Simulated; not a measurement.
Cohesive energy (eV/atom) of 21 transition metals, computed with PBE (PAW) and with LDA (plane waves, PAW). The set holds measured phases with no doubt noted on the run or the magnetic state but for the caveats below. 4 more of the class have both values but aren't in it, for one of these reasons: built or high-temperature cells, doubts on the run or the magnetic state, unlike cells, values of zero, layered or molecular crystals. Solids without a value at one level (not run, failed, or a magnetic order lost), or held back for tests, aren't counted.

All rows, in order of the shift (worked out from unrounded values):

```tsv
solid	PBE	LDA	shift (eV/atom)
hcp Y	4.19	4.92	+0.73
hcp Sc	4.12	4.89	+0.77
fcc Cu	3.52	4.56	+1.04
fcc Ag	2.53	3.64	+1.11
hcp Hf	6.41	7.53	+1.12
hcp Ti	5.28	6.45	+1.17
hcp Zr	6.20	7.41	+1.21
fcc Au	3.05	4.33	+1.28
fcc Ni	4.76	6.09	+1.33
fcc Pd	3.71	5.06	+1.35
bcc Ta	8.13	9.58	+1.45
bcc Fe	4.91	6.45	+1.53
hcp Co	5.02	6.67	+1.65
bcc W	8.40	10.18	+1.79
bcc Mo	6.31	8.10	+1.79
hcp Re	7.84	9.66	+1.81
fcc Rh	5.73	7.60	+1.87
hcp Tc	6.91	8.80	+1.89
hcp Os	8.41	10.31	+1.90
fcc Ir	7.34	9.30	+1.96
hcp Ru	6.76	8.78	+2.03
```

The shift from PBE to LDA has a median of +1.45 eV/atom, and eight in ten lie between +1.04 eV/atom and +1.90 eV/atom; LDA is the larger in 21 of 21. Each level is at its own cell, so the shift holds the change of volume too.

The program's runs of these crystals have no spin polarisation, but for bcc Fe, hcp Co, fcc Ni.

Density-functional runs with spin start from parallel moments for bcc Fe, parallel moments for hcp Co, parallel moments for fcc Ni.

Spin–orbit coupling is left out, also for the solids with elements from indium on (bcc Ta, hcp Os, bcc W, fcc Ir, hcp Re, hcp Hf, fcc Au); its size isn't shown.

Free atoms are spin-polarised, in the lowest state found; at levels without +SOC their spin–orbit coupling is left out. Each level is taken at its own relaxed cell. The program's density-functional and Hartree–Fock values are scalar-relativistic unless marked +SOC, with PAW data made under PBE.
